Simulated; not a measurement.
C$_{3}$H$_{3}$, doublet (typed; the unrestricted solution is spin-contaminated), geometry from GFN2-xTB of the parent state (a state made from the parent by changing its charge; the spin is typed, not shown lowest); HF/aug-cc-pVDZ.

The input:
Input:
```yaml
crystal:
  periodic: [false, false, false]
  atoms:
    - {symbol: C, position_ang: [0.01518375, -0.05215635, 0.80692694]}
    - {symbol: C, position_ang: [0.00358775, -0.76678282, -0.60757516]}
    - {symbol: C, position_ang: [-0.01975703, 0.56152495, -0.52766124]}
    - {symbol: H, position_ang: [0.93576145, -0.00004142, 1.42844009]}
    - {symbol: H, position_ang: [-0.88424711, -0.03395622, 1.46049464]}
    - {symbol: H, position_ang: [-0.04560120, 1.57848298, -0.91907802]}
basis:
  gaussian:
    orbitals: aug-cc-pVDZ
hamiltonian:
  xc: hf
magnetization: {spin_polarized: true, initial_magnetization: 1}
```

It wrote (shortened):

```
Functional definition: HF
1056 factors; their error is unknown
mean field evaluation 1: about -3131.7610 eV, gradient 1.8e1 eV
mean field evaluation 2: about -3133.4532 eV, gradient 7.2e0 eV
mean field evaluation 4: about -3133.8604 eV, gradient 1.4e0 eV
mean field evaluation 8: about -3133.9503 eV, gradient 5.3e-1 eV
mean field evaluation 16: about -3134.1619 eV, gradient 9.5e-4 eV
mean field evaluation 32: about -3133.9854 eV, gradient 1.6e0 eV
mean field evaluation 64: about -3133.3258 eV, gradient 3.1e-1 eV
mean field evaluation 96: about -3133.8899 eV, gradient 9.1e-1 eV
mean field -3134.16189909 eV, -115.1783253805 hartree, gradient 5.7e-5 eV, S^2 1.031457; 2 other end points of the search recorded, 0 dependent functions left out
reference -3134.16189909 eV, -115.1783253805 hartree; 11, 10 occupied and 85, 86 virtual orbitals, 1056 factors
Total energy: -3134.16189909 eV, -115.1783253805 hartree
```
